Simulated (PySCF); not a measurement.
Record of a relaxation.

CHF3O.
Bonds: O1–C2, C2–F3, C2–F4, C2–F5. Hydrogens: H6 on O1.

Method: PBE0-D3(BJ)/def2-SVP geometry optimisation, gas phase in PySCF; density fitting, grid level 1; the optimiser is geomeTRIC in internal coordinates, started from an MMFF94s structure with every atom displaced at random (about 0.03 Å). The frame can shift and turn from step to step; on so coarse a grid that alone can change the energy by a few meV, and forces under 0.02 eV/Å are noise.

Step 0: E = -11231.3736 eV, largest atomic force 5.186 eV/Å
```
atom  x, y, z in Å  |  force x, y, z in eV/Å
O1      0.951   -0.596   -0.458   -3.516   2.045   0.849
C2     -0.339    0.006   -0.032    5.164  -0.358  -0.316
F3     -0.328    1.349   -0.174    0.229  -0.840   0.504
F4     -1.239   -0.462   -0.761   -2.401  -1.268  -1.474
F5     -0.491   -0.318    1.237   -0.579   0.454   0.283
H6      1.508   -0.075    0.119    1.103  -0.033   0.153
```

Step 1: E = -11231.8030 eV, largest atomic force 2.533 eV/Å
```
atom  x, y, z in Å  |  force x, y, z in eV/Å
O1      0.757    0.295   -0.773   -1.955  -1.583  -0.294
C2     -0.256   -0.170    0.021   -0.221   2.436  -0.493
F3     -0.874    0.904    0.601    0.251  -0.752  -0.175
F4     -1.162   -0.776   -0.719    0.511  -0.199   0.145
F5      0.145   -0.935    1.017    0.220  -0.456  -0.128
H6      1.454    0.587   -0.217    1.194   0.553   0.945
```

Step 2: E = -11231.8885 eV, largest atomic force 0.723 eV/Å
```
atom  x, y, z in Å  |  force x, y, z in eV/Å
O1      0.732    0.263   -0.766    0.418   0.373  -0.100
C2     -0.265   -0.128    0.021   -0.333   0.398  -0.115
F3     -0.897    0.910    0.618    0.282  -0.541  -0.269
F4     -1.130   -0.787   -0.716   -0.407   0.009  -0.068
F5      0.166   -0.929    0.980    0.080  -0.279   0.662
H6      1.457    0.575   -0.207   -0.039   0.039  -0.110
```

Step 3: E = -11231.9059 eV, largest atomic force 0.393 eV/Å
```
atom  x, y, z in Å  |  force x, y, z in eV/Å
O1      0.742    0.267   -0.768    0.134   0.002   0.098
C2     -0.263   -0.136    0.018   -0.189   0.339   0.062
F3     -0.888    0.892    0.612    0.118  -0.070  -0.079
F4     -1.147   -0.780   -0.713   -0.015  -0.058  -0.122
F5      0.153   -0.937    0.997    0.134  -0.174   0.140
H6      1.466    0.599   -0.214   -0.182  -0.039  -0.099
```

Step 4: E = -11231.9087 eV, largest atomic force 0.163 eV/Å
```
atom  x, y, z in Å  |  force x, y, z in eV/Å
O1      0.742    0.261   -0.766    0.067  -0.062   0.007
C2     -0.264   -0.138    0.020   -0.025   0.160  -0.019
F3     -0.877    0.895    0.609    0.002  -0.050   0.032
F4     -1.148   -0.778   -0.718    0.006  -0.039   0.018
F5      0.154   -0.944    1.001   -0.014  -0.031  -0.023
H6      1.455    0.608   -0.214   -0.036   0.022  -0.016
```

Step 5: E = -11231.9097 eV, largest atomic force 0.091 eV/Å
```
atom  x, y, z in Å  |  force x, y, z in eV/Å
O1      0.747    0.254   -0.766   -0.059  -0.049  -0.006
C2     -0.264   -0.136    0.019    0.052  -0.075  -0.003
F3     -0.872    0.895    0.611   -0.014   0.022   0.015
F4     -1.148   -0.779   -0.717    0.010   0.028   0.008
F5      0.150   -0.949    1.000   -0.015   0.026  -0.042
H6      1.450    0.619   -0.216    0.027   0.048   0.027
```

Step 6: E = -11231.9102 eV, largest atomic force 0.134 eV/Å
```
atom  x, y, z in Å  |  force x, y, z in eV/Å
O1      0.750    0.246   -0.766   -0.016  -0.017  -0.014
C2     -0.262   -0.138    0.020    0.036  -0.129   0.006
F3     -0.866    0.895    0.610   -0.025   0.050   0.031
F4     -1.149   -0.777   -0.718    0.005   0.025   0.003
F5      0.147   -0.953    1.001   -0.017   0.034  -0.040
H6      1.444    0.631   -0.217    0.017   0.037   0.014
```

Step 7: E = -11231.9114 eV, largest atomic force 0.129 eV/Å
```
atom  x, y, z in Å  |  force x, y, z in eV/Å
O1      0.764    0.216   -0.761    0.039   0.047   0.001
C2     -0.257   -0.148    0.021    0.016  -0.128   0.008
F3     -0.841    0.898    0.612   -0.019   0.038   0.018
F4     -1.153   -0.770   -0.719   -0.002   0.020   0.009
F5      0.130   -0.972    1.003   -0.018   0.029  -0.023
H6      1.421    0.679   -0.225   -0.016  -0.007  -0.012
```

Step 8: E = -11231.9115 eV, largest atomic force 0.043 eV/Å
```
atom  x, y, z in Å  |  force x, y, z in eV/Å
O1      0.767    0.211   -0.760    0.019   0.022  -0.001
C2     -0.256   -0.151    0.022   -0.007  -0.042   0.004
F3     -0.836    0.899    0.611   -0.008   0.011   0.011
F4     -1.154   -0.768   -0.719    0.003   0.007  -0.003
F5      0.126   -0.976    1.003   -0.002   0.005  -0.007
H6      1.416    0.688   -0.227   -0.004  -0.004  -0.005
```

Step 9: E = -11231.9115 eV, largest atomic force under 0.02 eV/Å
```
atom  x, y, z in Å  |  force x, y, z in eV/Å
O1      0.767    0.211   -0.760    0.000   0.006   0.003
C2     -0.256   -0.151    0.022   -0.002  -0.002  -0.002
F3     -0.836    0.899    0.611   -0.003  -0.004   0.005
F4     -1.155   -0.768   -0.719    0.005   0.004  -0.003
F5      0.126   -0.976    1.003    0.000  -0.004  -0.003
H6      1.416    0.689   -0.227   -0.001   0.000   0.000
```

Question: Summarise the path.

Answer: The energy falls by 0.5379 eV from step 0 to step 9; nine tenths of that is first reached at step 2. It falls at every step. The largest force goes from 5.186 to under 0.02 eV/Å. Among the bonds O1–C2 changes most, from 1.486 to 1.338 Å; the atoms move by 0.075 Å rms after alignment.

Question: Follow the three bonds and two angles with the largest change from start to end.

Answer: 
| step | E above end (eV) | largest force (eV/Å) | O1–C2 (Å) | C2–F4 (Å) | C2–F5 (Å) | C2–O1–H6 (°) | O1–C2–F5 (°) |
| --- | --- | --- | --- | --- | --- | --- | --- |
| 0 | 0.5379 | 5.186 | 1.486 | 1.249 | 1.319 | 96.5 | 106.0 |
| 1 | 0.1085 | 2.533 | 1.369 | 1.318 | 1.318 | 108.1 | 114.2 |
| 2 | 0.0229 | 0.723 | 1.329 | 1.313 | 1.322 | 108.4 | 111.3 |
| 3 | 0.0055 | 0.393 | 1.338 | 1.316 | 1.331 | 109.2 | 112.3 |
| 4 | 0.0028 | 0.163 | 1.338 | 1.318 | 1.337 | 109.0 | 112.1 |
| 5 | 0.0018 | 0.091 | 1.338 | 1.318 | 1.339 | 109.0 | 111.9 |
| 6 | 0.0012 | 0.134 | 1.337 | 1.318 | 1.340 | 109.0 | 111.9 |
| 7 | 0.0001 | 0.129 | 1.337 | 1.318 | 1.339 | 109.0 | 112.0 |
| 8 | 0.0000 | 0.043 | 1.337 | 1.318 | 1.338 | 109.0 | 112.2 |
| 9 | 0.0000 | under 0.02 | 1.338 | 1.318 | 1.337 | 109.0 | 112.2 |

The cost below is that of the whole optimisation. The run took 22 s wall on one thread, Arm Neoverse N1 (aarch64), shared host with 64 logical CPUs at a one-minute load of 18, and the process peaked at 0.31 GiB of memory.
